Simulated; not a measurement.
# C₅H₁₀O: geometry at several levels, part 2 of 3

Wanted for C₅H₁₀O: geometry at several levels.

Gaussian bases. Earlier steps stand in the parts before.

## 4. Relaxation, HF/6-31G*

File input.yaml:

```yaml
crystal:
  periodic: [false, false, false]
  atoms:
    - { symbol: C, position_ang: [-1.5202558, -0.8298336, 0.45451127] }
    - { symbol: C, position_ang: [-0.90037067, 0.18119591, -0.51882454] }
    - { symbol: C, position_ang: [-1.80420257, 1.40379961, -0.71161536] }
    - { symbol: C, position_ang: [0.50924743, 0.60551698, -0.05823035] }
    - { symbol: C, position_ang: [1.50499198, -0.5320125, -0.05432228] }
    - { symbol: O, position_ang: [2.25034014, -0.81641068, 0.86042963] }
    - { symbol: H, position_ang: [-1.6461508, -0.38072448, 1.46268947] }
    - { symbol: H, position_ang: [-2.51946414, -1.16153162, 0.1064929] }
    - { symbol: H, position_ang: [-0.88828461, -1.73392801, 0.5728786] }
    - { symbol: H, position_ang: [-0.7881365, -0.31899695, -1.50942729] }
    - { symbol: H, position_ang: [-2.80953681, 1.10613055, -1.07332983] }
    - { symbol: H, position_ang: [-1.37689284, 2.11660468, -1.4463784] }
    - { symbol: H, position_ang: [-1.94163358, 1.95050947, 0.24542624] }
    - { symbol: H, position_ang: [0.90549654, 1.36918268, -0.76772116] }
    - { symbol: H, position_ang: [0.4930299, 1.06481183, 0.95256721] }
    - { symbol: H, position_ang: [1.51535232, -1.13442388, -1.0195061] }
basis:
  gaussian: { orbitals: "6-31G*" }
hamiltonian:
  xc: hf
relax:
  f_tol: 0.004
  max_steps: 150
```

On the command line:

```console
$ dft run input.yaml --threads 4 --pin off --max-ram 10240MiB --backend cpu --events-out ev --progress --plain --runs-dir out
```

Output:

```text
Warning: RAYON_NUM_THREADS=4 ignored (pool sized by the plan → 4); use --threads N
The last accepted step is kept in <dir> (removed where the run ends without a failure and the disk answers)
Engine: dft, x86_64-unknown-linux-gnu
Functional definition: HF
  exchange = exact_x
  correlation = 0
1304 factors; integrals over basis functions are off by at most 4.0e-4 eV
mean field evaluation 1: about -7342.9999 eV, gradient 4.2e1 eV
mean field evaluation 2: about -7343.1009 eV, gradient 4.2e1 eV
mean field evaluation 4: about -7347.3558 eV, gradient 5.4e0 eV
mean field evaluation 8: about -7347.4544 eV, gradient 4.9e-1 eV
mean field -7347.45640568 eV, -270.0140426240 hartree, gradient 1.7e-5 eV, S^2 0.000000; 0 other end points of the search recorded, 0 dependent functions left out
the calculation of the forces begins
reference -7347.45640568 eV, -270.0140426240 hartree; 24, 24 occupied and 86, 86 virtual orbitals, 1304 factors
relax step   1: F+E_penalty+E_count = -7347.45640568 eV  Δ(F+E_penalty+E_count) = +0.000e0 eV  max|allowed force component| = 2.021e0 eV/Å  Δτ_max = 0.0000 Å  (36 SCF iters, accepted)
these checks for a lower state are left out or cut short: starts, cluster_reference, orbital_swaps, neighbouring_geometries, increment
1304 factors; integrals over basis functions are off by at most 3.7e-4 eV
mean field evaluation 16: about -7347.6098 eV, gradient 3.7e-1 eV
mean field -7347.61011413 eV, -270.0196913052 hartree, gradient 1.9e-5 eV, S^2 0.000000; 0 other end points of the search recorded, 0 dependent functions left out
the calculation of the forces begins
reference -7347.61011413 eV, -270.0196913052 hartree; 24, 24 occupied and 86, 86 virtual orbitals, 1304 factors
relax step   2: F+E_penalty+E_count = -7347.61011413 eV  Δ(F+E_penalty+E_count) = -1.537e-1 eV  max|allowed force component| = 3.513e-1 eV/Å  Δτ_max = 0.0394 Å  (37 SCF iters, accepted)
these checks for a lower state are left out or cut short: starts, cluster_reference, orbital_swaps, neighbouring_geometries, increment
1304 factors; integrals over basis functions are off by at most 3.6e-4 eV
mean field -7347.57490310 eV, -270.0183973238 hartree, gradient 1.2e-5 eV, S^2 0.000000; 0 other end points of the search recorded, 0 dependent functions left out
the calculation of the forces begins
reference -7347.57490310 eV, -270.0183973238 hartree; 24, 24 occupied and 86, 86 virtual orbitals, 1304 factors
relax step   3: F+E_penalty+E_count = -7347.57490310 eV  Δ(F+E_penalty+E_count) = +3.521e-2 eV  max|allowed force component| = 1.074e0 eV/Å  Δτ_max = 0.0893 Å  (36 SCF iters, rejected (line search))
these checks for a lower state are left out or cut short: starts, cluster_reference, orbital_swaps, neighbouring_geometries, increment
1304 factors; integrals over basis functions are off by at most 3.6e-4 eV
mean field evaluation 32: about -7347.6100 eV, gradient 1.2e-3 eV
mean field -7347.61004501 eV, -270.0196887652 hartree, gradient 1.8e-5 eV, S^2 0.000000; 0 other end points of the search recorded, 0 dependent functions left out
the calculation of the forces begins
reference -7347.61004501 eV, -270.0196887652 hartree; 24, 24 occupied and 86, 86 virtual orbitals, 1304 factors
relax step   4: F+E_penalty+E_count = -7347.61004501 eV  Δ(F+E_penalty+E_count) = +6.912e-5 eV  max|allowed force component| = 3.034e-1 eV/Å  Δτ_max = 0.0446 Å  (36 SCF iters, rejected (line search))
these checks for a lower state are left out or cut short: starts, cluster_reference, orbital_swaps, neighbouring_geometries, increment
1304 factors; integrals over basis functions are off by at most 3.6e-4 eV
mean field -7347.61895029 eV, -270.0200160281 hartree, gradient 1.4e-5 eV, S^2 0.000000; 0 other end points of the search recorded, 0 dependent functions left out
the calculation of the forces begins
reference -7347.61895029 eV, -270.0200160281 hartree; 24, 24 occupied and 86, 86 virtual orbitals, 1304 factors
relax step   5: F+E_penalty+E_count = -7347.61895029 eV  Δ(F+E_penalty+E_count) = -8.836e-3 eV  max|allowed force component| = 1.159e-1 eV/Å  Δτ_max = 0.0146 Å  (36 SCF iters, accepted)
these checks for a lower state are left out or cut short: starts, cluster_reference, orbital_swaps, neighbouring_geometries, increment
1304 factors; integrals over basis functions are off by at most 3.6e-4 eV
mean field -7347.61923037 eV, -270.0200263209 hartree, gradient 1.2e-5 eV, S^2 0.000000; 0 other end points of the search recorded, 0 dependent functions left out
the calculation of the forces begins
reference -7347.61923037 eV, -270.0200263209 hartree; 24, 24 occupied and 86, 86 virtual orbitals, 1304 factors
relax step   6: F+E_penalty+E_count = -7347.61923037 eV  Δ(F+E_penalty+E_count) = -2.801e-4 eV  max|allowed force component| = 5.906e-2 eV/Å  Δτ_max = 0.0086 Å  (30 SCF iters, accepted)
these checks for a lower state are left out or cut short: starts, cluster_reference, orbital_swaps, neighbouring_geometries, increment
1304 factors; integrals over basis functions are off by at most 3.6e-4 eV
mean field -7347.61945312 eV, -270.0200345068 hartree, gradient 1.4e-5 eV, S^2 0.000000; 0 other end points of the search recorded, 0 dependent functions left out
the calculation of the forces begins
reference -7347.61945312 eV, -270.0200345068 hartree; 24, 24 occupied and 86, 86 virtual orbitals, 1304 factors
relax step   7: F+E_penalty+E_count = -7347.61945312 eV  Δ(F+E_penalty+E_count) = -2.227e-4 eV  max|allowed force component| = 2.770e-2 eV/Å  Δτ_max = 0.0145 Å  (38 SCF iters, accepted)
these checks for a lower state are left out or cut short: starts, cluster_reference, orbital_swaps, neighbouring_geometries, increment
1304 factors; integrals over basis functions are off by at most 3.6e-4 eV
mean field -7347.61948465 eV, -270.0200356654 hartree, gradient 1.6e-5 eV, S^2 0.000000; 0 other end points of the search recorded, 0 dependent functions left out
the calculation of the forces begins
reference -7347.61948465 eV, -270.0200356654 hartree; 24, 24 occupied and 86, 86 virtual orbitals, 1304 factors
relax step   8: F+E_penalty+E_count = -7347.61948465 eV  Δ(F+E_penalty+E_count) = -3.153e-5 eV  max|allowed force component| = 3.083e-2 eV/Å  Δτ_max = 0.0041 Å  (29 SCF iters, accepted)
these checks for a lower state are left out or cut short: starts, cluster_reference, orbital_swaps, neighbouring_geometries, increment
1304 factors; integrals over basis functions are off by at most 3.6e-4 eV
mean field evaluation 64: about -7347.6196 eV, gradient 2.2e-4 eV
mean field -7347.61956328 eV, -270.0200385553 hartree, gradient 1.4e-5 eV, S^2 0.000000; 0 other end points of the search recorded, 0 dependent functions left out
the calculation of the forces begins
reference -7347.61956328 eV, -270.0200385553 hartree; 24, 24 occupied and 86, 86 virtual orbitals, 1304 factors
relax step   9: F+E_penalty+E_count = -7347.61956328 eV  Δ(F+E_penalty+E_count) = -7.864e-5 eV  max|allowed force component| = 3.051e-2 eV/Å  Δτ_max = 0.0189 Å  (38 SCF iters, accepted)
these checks for a lower state are left out or cut short: starts, cluster_reference, orbital_swaps, neighbouring_geometries, increment
1304 factors; integrals over basis functions are off by at most 3.6e-4 eV
mean field -7347.61940669 eV, -270.0200328004 hartree, gradient 1.4e-5 eV, S^2 0.000000; 0 other end points of the search recorded, 0 dependent functions left out
the calculation of the forces begins
reference -7347.61940669 eV, -270.0200328004 hartree; 24, 24 occupied and 86, 86 virtual orbitals, 1304 factors
relax step  10: F+E_penalty+E_count = -7347.61940669 eV  Δ(F+E_penalty+E_count) = +1.566e-4 eV  max|allowed force component| = 7.824e-2 eV/Å  Δτ_max = 0.0206 Å  (37 SCF iters, rejected (line search))
these checks for a lower state are left out or cut short: starts, cluster_reference, orbital_swaps, neighbouring_geometries, increment
1304 factors; integrals over basis functions are off by at most 3.6e-4 eV
mean field -7347.61960174 eV, -270.0200399684 hartree, gradient 2.4e-5 eV, S^2 0.000000; 0 other end points of the search recorded, 0 dependent functions left out
the calculation of the forces begins
reference -7347.61960174 eV, -270.0200399684 hartree; 24, 24 occupied and 86, 86 virtual orbitals, 1304 factors
relax step  11: F+E_penalty+E_count = -7347.61960174 eV  Δ(F+E_penalty+E_count) = -3.845e-5 eV  max|allowed force component| = 2.437e-2 eV/Å  Δτ_max = 0.0081 Å  (29 SCF iters, accepted)
these checks for a lower state are left out or cut short: starts, cluster_reference, orbital_swaps, neighbouring_geometries, increment
1304 factors; integrals over basis functions are off by at most 3.6e-4 eV
mean field -7347.61961278 eV, -270.0200403744 hartree, gradient 2.3e-5 eV, S^2 0.000000; 0 other end points of the search recorded, 0 dependent functions left out
the calculation of the forces begins
reference -7347.61961278 eV, -270.0200403744 hartree; 24, 24 occupied and 86, 86 virtual orbitals, 1304 factors
relax step  12: F+E_penalty+E_count = -7347.61961278 eV  Δ(F+E_penalty+E_count) = -1.105e-5 eV  max|allowed force component| = 1.576e-2 eV/Å  Δτ_max = 0.0039 Å  (29 SCF iters, accepted)
these checks for a lower state are left out or cut short: starts, cluster_reference, orbital_swaps, neighbouring_geometries, increment
1304 factors; integrals over basis functions are off by at most 3.6e-4 eV
mean field -7347.61960427 eV, -270.0200400616 hartree, gradient 8.6e-6 eV, S^2 0.000000; 0 other end points of the search recorded, 0 dependent functions left out
the calculation of the forces begins
reference -7347.61960427 eV, -270.0200400616 hartree; 24, 24 occupied and 86, 86 virtual orbitals, 1304 factors
relax step  13: F+E_penalty+E_count = -7347.61960427 eV  Δ(F+E_penalty+E_count) = +8.510e-6 eV  max|allowed force component| = 1.066e-2 eV/Å  Δτ_max = 0.0014 Å  (29 SCF iters, rejected (line search))
these checks for a lower state are left out or cut short: starts, cluster_reference, orbital_swaps, neighbouring_geometries, increment
1304 factors; integrals over basis functions are off by at most 3.6e-4 eV
mean field evaluation 96: about -7347.6196 eV, gradient 5.0e-5 eV
mean field -7347.61961677 eV, -270.0200405210 hartree, gradient 5.0e-5 eV, S^2 0.000000; 0 other end points of the search recorded, 0 dependent functions left out
the calculation of the forces begins
reference -7347.61961677 eV, -270.0200405210 hartree; 24, 24 occupied and 86, 86 virtual orbitals, 1304 factors
relax step  14: F+E_penalty+E_count = -7347.61961677 eV  Δ(F+E_penalty+E_count) = -3.991e-6 eV  max|allowed force component| = 7.896e-3 eV/Å  Δτ_max = 0.0007 Å  (24 SCF iters, accepted)
these checks for a lower state are left out or cut short: starts, cluster_reference, orbital_swaps, neighbouring_geometries, increment
1304 factors; integrals over basis functions are off by at most 3.6e-4 eV
mean field -7347.61961922 eV, -270.0200406109 hartree, gradient 1.3e-5 eV, S^2 0.000000; 0 other end points of the search recorded, 0 dependent functions left out
the calculation of the forces begins
reference -7347.61961922 eV, -270.0200406109 hartree; 24, 24 occupied and 86, 86 virtual orbitals, 1304 factors
relax step  15: F+E_penalty+E_count = -7347.61961922 eV  Δ(F+E_penalty+E_count) = -2.446e-6 eV  max|allowed force component| = 1.085e-3 eV/Å  Δτ_max = 0.0025 Å  (28 SCF iters, accepted)
1304 factors; integrals over basis functions are off by at most 3.6e-4 eV
mean field -7347.61961922 eV, -270.0200406109 hartree, gradient 1.3e-5 eV, S^2 0.000000; 1 other end points of the search recorded, 0 dependent functions left out
the calculation of the forces begins
reference -7347.61961922 eV, -270.0200406109 hartree; 24, 24 occupied and 86, 86 virtual orbitals, 1304 factors
Total energy: -7347.61961922 eV, -270.0200406109 hartree
Atom 0 at    -1.518229    -0.823434     0.459561 Å, force    -0.000011    -0.000643     0.000078 eV/Å
Atom 1 at    -0.896825     0.174624    -0.522742 Å, force    -0.000188     0.000529    -0.000348 eV/Å
Atom 2 at    -1.799354     1.396910    -0.706180 Å, force     0.000028    -0.000482     0.000007 eV/Å
Atom 3 at     0.509046     0.607208    -0.070619 Å, force    -0.000271    -0.000147     0.000244 eV/Å
Atom 4 at     1.499167    -0.529242    -0.068258 Å, force     0.001085    -0.000868    -0.001005 eV/Å
Atom 5 at     2.170164    -0.842045     0.861232 Å, force    -0.000436     0.000146    -0.000091 eV/Å
Atom 6 at    -1.636384    -0.374852     1.441978 Å, force    -0.000354     0.000218     0.000154 eV/Å
Atom 7 at    -2.498397    -1.140897     0.118072 Å, force     0.000054     0.000106     0.000156 eV/Å
Atom 8 at    -0.906839    -1.712918     0.577190 Å, force     0.000078     0.000359     0.000043 eV/Å
Atom 9 at    -0.801021    -0.316606    -1.490367 Å, force    -0.000394    -0.000231     0.000016 eV/Å
Atom 10 at    -2.786740     1.102191    -1.047409 Å, force     0.000124    -0.000164    -0.000224 eV/Å
Atom 11 at    -1.387524     2.087256    -1.436079 Å, force    -0.000007     0.000144     0.000059 eV/Å
Atom 12 at    -1.919311     1.934706     0.230312 Å, force     0.000118     0.000109     0.000028 eV/Å
Atom 13 at     0.889894     1.361554    -0.758353 Å, force     0.000372    -0.000057     0.000710 eV/Å
Atom 14 at     0.485759     1.043187     0.922200 Å, force     0.000073     0.000153    -0.000406 eV/Å
Atom 15 at     1.580123    -1.077752    -1.014900 Å, force    -0.000271     0.000828     0.000577 eV/Å
Dipole moment:    -0.436692     0.221909    -0.434669 e Å
```

Run time: 19 s. Hardware: 4 threads of Intel Xeon Platinum 8488C (Sapphire Rapids), shared host; peak memory 0.26 GiB.

Step by step:

```csv
step,energy from step 1 (eV),largest force component (eV/Å)
1,0.0000,2.0213
2,-0.1537,0.3513
3,-0.1185,1.0735
4,-0.1536,0.3034
5,-0.1625,0.1159
6,-0.1628,0.0591
7,-0.1630,0.0277
8,-0.1631,0.0308
9,-0.1632,0.0305
10,-0.1630,0.0782
11,-0.1632,0.0244
12,-0.1632,0.0158
13,-0.1632,0.0107
14,-0.1632,0.0079
15,-0.1632,0.0011
```

Step 1 is the start. Steps 3, 4, 10, 13 were tried and not accepted.

Before: Bond lengths (14 of 15 bonds, heavy atoms first): C1–C2 1.534 Å, C2–C3 1.533 Å, C2–C4 1.542 Å, C4–C5 1.512 Å, C5–O6 1.214 Å, C1–H7 1.111 Å, C1–H8 1.109 Å, C1–H9 1.109 Å, C2–H10 1.115 Å, C3–H11 1.109 Å, C3–H12 1.109 Å, C3–H13 1.111 Å, C4–H14 1.115 Å, C4–H15 1.110 Å. Angles (14 of 27 angles, heavy atoms first): C1–C2–C3 111.5°, C1–C2–C4 111.2°, C3–C2–C4 110.9°, C2–C4–C5 113.3°, C4–C5–O6 125.6°, C1–C2–H10 108.0°, C3–C2–H10 107.8°, C4–C2–H10 107.3°, C2–C1–H7 110.8°, C2–C1–H8 111.2°, C2–C1–H9 112.0°, C2–C3–H11 111.2°, C2–C3–H12 111.6°, C2–C3–H13 110.9°.

After: Bond lengths (14 of 15 bonds, heavy atoms first): C1–C2 1.532 Å, C2–C3 1.530 Å, C2–C4 1.539 Å, C4–C5 1.507 Å, C5–O6 1.188 Å, C1–H7 1.086 Å, C1–H8 1.085 Å, C1–H9 1.086 Å, C2–H10 1.089 Å, C3–H11 1.085 Å, C3–H12 1.086 Å, C3–H13 1.087 Å, C4–H14 1.090 Å, C4–H15 1.085 Å. Angles (14 of 27 angles, heavy atoms first): C1–C2–C3 111.0°, C1–C2–C4 111.4°, C3–C2–C4 110.5°, C2–C4–C5 112.9°, C4–C5–O6 124.8°, C1–C2–H10 108.1°, C3–C2–H10 107.8°, C4–C2–H10 107.9°, C2–C1–H7 110.8°, C2–C1–H8 110.8°, C2–C1–H9 112.0°, C2–C3–H11 110.9°, C2–C3–H12 111.4°, C2–C3–H13 110.9°.

(Part 2 of 3 ends here.)
